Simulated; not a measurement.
**CH4OS: structure from calculated spectroscopic constants**

These gas-phase data were calculated for one isomer of CH4OS at BLYP-D3(BJ)/def2-SVP (harmonic, unscaled wavenumbers; equilibrium rotational constants with average atomic masses):

* rotational constants: 19.87, 7.691, 5.866 GHz
* all wavenumbers above 1500 cm⁻¹: 3598, 3050, 3038, 2943

Candidates:

(1) `CSO`, a singlet
(2) `OCS`, a singlet
(3) `COS`, a singlet

**Question.** Which candidate do the data belong to?

**Answer.** Candidate (1). The band at 3598 cm⁻¹ lies where the O–H stretch is expected; (3) has no mode between 3300 and 4000 cm⁻¹. No mode falls between 2500 and 2800 cm⁻¹, where the S–H stretch of (2) would stand.

The same quantities for all candidates:

```tsv
	rotational constants (GHz)	wavenumbers above 1500 cm⁻¹	E above the lowest, BLYP-D3(BJ)/def2-SVP (kcal/mol)
(1)	19.87, 7.691, 5.866	3598, 3050, 3038, 2943	11.7
(2)	33.95, 5.288, 4.894	3624, 3036, 2913, 2571	0.0
(3)	38.22, 5.892, 5.478	3031, 2975, 2904, 2446	20.1
```

Harmonic stretches to hydrogen usually lie a few per cent above observed fundamentals. Each candidate is one conformer. Programs: an electronic-structure code.

Timing: 6 timed runs behind this (inputs of 7 atoms) took 6.9 to 30 s of wall time each (median 19 s), on one thread of Arm Neoverse V2. Launch command: `dft run input.yaml --threads 1 --pin off --max-ram 2610MiB --events-out events.jsonl --progress --plain --runs-dir runs`. The hosts were shared with other jobs. The program was a development build.
